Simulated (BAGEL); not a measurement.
**C4H3F (SMILES FC=C1C=C1): HF/3-21G (density fitting with qzvpp-jkfit)**

What is the vertical ionisation energy of C4H3F at HF/3-21G (density fitting with qzvpp-jkfit)? 

The results are computed with BAGEL 1.2.2.

1 further run of the same task is left out (set aside as unsound or not needed).

## Step 1: Starting point

C4H3F: 8 atoms, total charge 0, spin state singlet. SMILES: `FC=C1C=C1`. Geometry: relaxed at GFN2-xTB.

Bond lengths: F1–C2 1.366 Å, C2–C3 1.306 Å, C3–C4 1.450 Å, C3–C5 1.455 Å, C4–C5 1.319 Å, C2–H6 1.077 Å, C4–H7 1.062 Å, C5–H8 1.062 Å. Some angles: F1–C2–C3 121.2°, C2–C3–C4 152.8°, C2–C3–C5 153.1°, C4–C3–C5 54.0°, C3–C4–C5 63.2°, C3–C5–C4 62.8°, F1–C2–H6 112.1°, C3–C2–H6 126.8°, C3–C4–H7 146.4°, C5–C4–H7 150.4°.

## Step 2: The energy at HF/3-21G (density fitting with qzvpp-jkfit)

Input file job.json:

```json
{ "bagel": [

{
  "title": "molecule",
  "basis": "3-21g",
  "df_basis": "qzvpp-jkfit",
  "angstrom": true,
  "geometry": [
    { "atom": "F", "xyz": [      -1.149720,       1.069900,       1.833800 ] },
    { "atom": "C", "xyz": [      -0.142360,       1.087190,       0.911680 ] },
    { "atom": "C", "xyz": [       0.014090,       0.106820,       0.063210 ] },
    { "atom": "C", "xyz": [       0.691620,      -0.551450,      -1.037450 ] },
    { "atom": "C", "xyz": [      -0.348830,      -1.175830,      -0.519340 ] },
    { "atom": "H", "xyz": [       0.461380,       1.975730,       0.988570 ] },
    { "atom": "H", "xyz": [       1.485380,      -0.506950,      -1.741700 ] },
    { "atom": "H", "xyz": [      -1.011570,      -2.005410,      -0.498770 ] }
  ]
},

{
  "title": "hf"
},

{
  "title": "print",
  "file": "orbitals.molden",
  "orbitals": true
}

]}
```

Run with:

```sh
$ BAGEL_NUM_THREADS=1 BAGEL job.json > job.out
```

Log:

```text
* using 1 threads per process

  ===============================================================
  ===============================================================

  *** Geometry ***

  { "atom" : "F", "xyz" : [     -2.172656,      2.021818,      3.465380 ] },
  { "atom" : "C", "xyz" : [     -0.269021,      2.054491,      1.722826 ] },
  { "atom" : "C", "xyz" : [      0.026626,      0.201861,      0.119450 ] },
  { "atom" : "C", "xyz" : [      1.306972,     -1.042089,     -1.960496 ] },
  { "atom" : "C", "xyz" : [     -0.659193,     -2.221997,     -0.981410 ] },
  { "atom" : "H", "xyz" : [      0.871882,      3.733589,      1.868127 ] },
  { "atom" : "H", "xyz" : [      2.806961,     -0.957997,     -3.291336 ] },
  { "atom" : "H", "xyz" : [     -1.911590,     -3.789676,     -0.942539 ] },

  Number of auxiliary basis functions:      431

  Since a DF basis is specified, we compute 2- and 3-index integrals:
    o Being stored without compression. Storage requirement is 0.009 GB

  Number of basis functions:       51
  Number of electrons      :       36

    * METHOD: MOLECULE                             0.12

  *** RHF ***

  === Nuclear Repulsion ===
   143.2477396210

      * DIIS with orbital gradients will be used.

  === RHF iteration (3-21g) ===
      0       -251.00783225          0.01989350           0.03
      1       -251.08875075          0.00883530           0.03
      2       -251.10256404          0.00231339           0.03
      3       -251.10387493          0.00036482           0.03
      4       -251.10391602          0.00013436           0.03
      5       -251.10392229          0.00003609           0.03
      6       -251.10392278          0.00001610           0.03
      7       -251.10392287          0.00000393           0.03
      8       -251.10392287          0.00000164           0.03
      9       -251.10392287          0.00000068           0.03
     10       -251.10392287          0.00000036           0.03
     11       -251.10392287          0.00000014           0.03
     12       -251.10392287          0.00000004           0.03
     13       -251.10392287          0.00000002           0.03
     14       -251.10392287          0.00000000           0.03
    * SCF iteration converged.

    * Permanent dipole moment:
           (   -0.654928,     0.628297,     1.057740) a.u.

    * METHOD: HF                                   0.49

    * METHOD: PRINT                                0.00

  ===============================================================
```

It took 0.79 s on 1 thread of Arm Neoverse V2, shared host.

## Step 3: The doublet cation at the same level

Input file input.json:

```json
{ "bagel" : [

{
  "title" : "molecule",
  "basis" : "3-21g",
  "df_basis" : "qzvpp-jkfit",
  "angstrom" : true,
  "geometry" : [
    { "atom" : "F", "xyz" : [   -1.149720,    1.069900,    1.833800 ] },
    { "atom" : "C", "xyz" : [   -0.142360,    1.087190,    0.911680 ] },
    { "atom" : "C", "xyz" : [    0.014090,    0.106820,    0.063210 ] },
    { "atom" : "C", "xyz" : [    0.691620,   -0.551450,   -1.037450 ] },
    { "atom" : "C", "xyz" : [   -0.348830,   -1.175830,   -0.519340 ] },
    { "atom" : "H", "xyz" : [    0.461380,    1.975730,    0.988570 ] },
    { "atom" : "H", "xyz" : [    1.485380,   -0.506950,   -1.741700 ] },
    { "atom" : "H", "xyz" : [   -1.011570,   -2.005410,   -0.498770 ] }
  ]
},
{ "title" : "uhf", "charge" : 1, "nopen" : 1 },
{ "title" : "print", "file" : "orbitals.molden", "orbitals" : true }

]}
```

Run with:

```sh
$ BAGEL_NUM_THREADS=1 BAGEL input.json > input.out
```

Log:

```text
* using 1 threads per process

  ===============================================================
  ===============================================================

  *** Geometry ***

  { "atom" : "F", "xyz" : [     -2.172656,      2.021818,      3.465380 ] },
  { "atom" : "C", "xyz" : [     -0.269021,      2.054491,      1.722826 ] },
  { "atom" : "C", "xyz" : [      0.026626,      0.201861,      0.119450 ] },
  { "atom" : "C", "xyz" : [      1.306972,     -1.042089,     -1.960496 ] },
  { "atom" : "C", "xyz" : [     -0.659193,     -2.221997,     -0.981410 ] },
  { "atom" : "H", "xyz" : [      0.871882,      3.733589,      1.868127 ] },
  { "atom" : "H", "xyz" : [      2.806961,     -0.957997,     -3.291336 ] },
  { "atom" : "H", "xyz" : [     -1.911590,     -3.789676,     -0.942539 ] },

  Number of auxiliary basis functions:      431

  Since a DF basis is specified, we compute 2- and 3-index integrals:
    o Being stored without compression. Storage requirement is 0.009 GB

  Number of basis functions:       51
  Number of electrons      :       36

    * METHOD: MOLECULE                             0.12

  *** Open-shell HF ***

  === Nuclear Repulsion ===
   143.2477396210

      * DIIS with orbital gradients will be used.

  === UHF iteration (3-21g) ===
      0       -250.71484410          0.04249332           0.05
      1       -250.80722312          0.02447819           0.06
      2       -250.82564870          0.01593199           0.05
      3       -250.83660542          0.00149129           0.05
      4       -250.83725821          0.00070477           0.05
      5       -250.83742127          0.00039977           0.06
      6       -250.83755842          0.00014083           0.05
      7       -250.83758045          0.00005789           0.05
      8       -250.83758393          0.00003031           0.05
      9       -250.83758539          0.00001859           0.06
     10       -250.83758594          0.00001099           0.06
     11       -250.83758615          0.00000612           0.05
     12       -250.83758621          0.00000178           0.06
     13       -250.83758621          0.00000064           0.06
     14       -250.83758621          0.00000027           0.06
     15       -250.83758622          0.00000011           0.05
     16       -250.83758622          0.00000009           0.06
     17       -250.83758622          0.00000007           0.05
     18       -250.83758622          0.00000005           0.06
     19       -250.83758622          0.00000002           0.06
     20       -250.83758622          0.00000001           0.06
     21       -250.83758622          0.00000001           0.06
    * SCF iteration converged.

    * S^2 (UHF) is 0.7694

    * Permanent dipole moment:
           (   -1.052381,     0.771300,     1.529039) a.u.

    * METHOD: UHF                                  1.29

    * METHOD: PRINT                                0.00

  ===============================================================
```

Wall time 1.6 s (1 thread of Arm Neoverse V2, shared host).

## Step 4: Outcome

Level: HF/3-21G (density fitting with qzvpp-jkfit).

| quantity | value |
| --- | --- |
| singlet C4H3F: total energy | -251.10392 Eh |
| singlet C4H3F: dipole moment | 3.54 D |
| singlet C4H3F: HOMO energy | -8.24 eV |
| singlet C4H3F: LUMO energy | 3.78 eV |
| singlet C4H3F: HOMO–LUMO gap | 12.02 eV |
| doublet cation: total energy | -250.83759 Eh |
| doublet cation: ⟨S²⟩ | 0.769 |
| vertical ionisation energy (to the doublet cation) | 7.247 eV |

**Reading.** Removing an electron at fixed nuclei costs 7.25 eV (699 kJ/mol). −ε(HOMO) before ionisation, 8.24 eV, is 1.00 eV above this ionisation energy.
